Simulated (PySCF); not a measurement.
Gas-phase reaction: 2 CH3OH + 2 C4H8 (1-butene) ⇌ 2 C4H10 (isobutane) + CH3COOH

Energies from PySCF, thermal terms from the rigid-rotor harmonic-oscillator model, ideal gas at 1 bar. The comparison is the NASA 1993 polynomial table, which mixes measured and estimated data. † marks an energy on the PBE0/def2-TZVP geometry and frequencies; other levels use their own. 6-31G* has spherical d functions here. All species are closed-shell singlets. B3LYP is the form with VWN-RPA correlation.

Levels: a) LDA/def2-TZVP†; b) PBE/def2-TZVP†; c) B3LYP/6-31G*.

Task: Order the levels by the distance of their ΔH°(298 K) from the table for this reaction, closest first.

Result: b (-11 kJ), c (-34 kJ), a (-62 kJ)

The table gives -299 kJ. The order holds for this reaction alone, and for the 1993 entries, some of which have been revised since.
